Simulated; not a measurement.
C$_{2}$H$_{5}$F$_{2}$NO (`CNC(O)(F)F`), relaxed with RKS PBE-D4/def2-SVP from a rough embedded geometry. The force threshold is 0.03 eV/Å; the program also tests the step.

Total charge 0; spin multiplicity 1.

Start:

```xyz
11

C     0.083    1.247   -0.707
N     0.028   -0.235   -0.667
C    -0.016   -0.664    0.672
O    -0.064   -1.978    0.817
F     1.080   -0.204    1.356
F    -1.136   -0.185    1.317
H    -0.882    1.672   -0.323
H     0.884    1.688   -0.213
H     0.083    1.495   -1.767
H     0.905   -0.607   -0.993
H    -0.966   -2.230    0.507
```

Task: How much energy does the relaxation release, and in how many steps? (Best estimate.)

Result: the program gave: 0.40 eV, in 10 steps, 3 of them rejected.

Task: Which bonds change most? (An estimate is asked.)

Result: Computed: C1–H8 from 1.039 to 1.115 Å; C3–O4 from 1.323 to 1.368 Å; C1–N2 from 1.484 to 1.460 Å; C1–H9 from 1.088 to 1.107 Å.

Task: Give the relaxed structure. (Best estimate.)

Result: the program gave:
```xyz
11

C     0.051    1.249   -0.762
N     0.021   -0.195   -0.551
C    -0.035   -0.650    0.790
O    -0.105   -2.014    0.859
F     1.054   -0.292    1.552
F    -1.113   -0.052    1.404
H    -0.857    1.699   -0.318
H     0.939    1.751   -0.315
H     0.036    1.457   -1.849
H     0.796   -0.674   -1.024
H    -0.787   -2.279    0.212
```
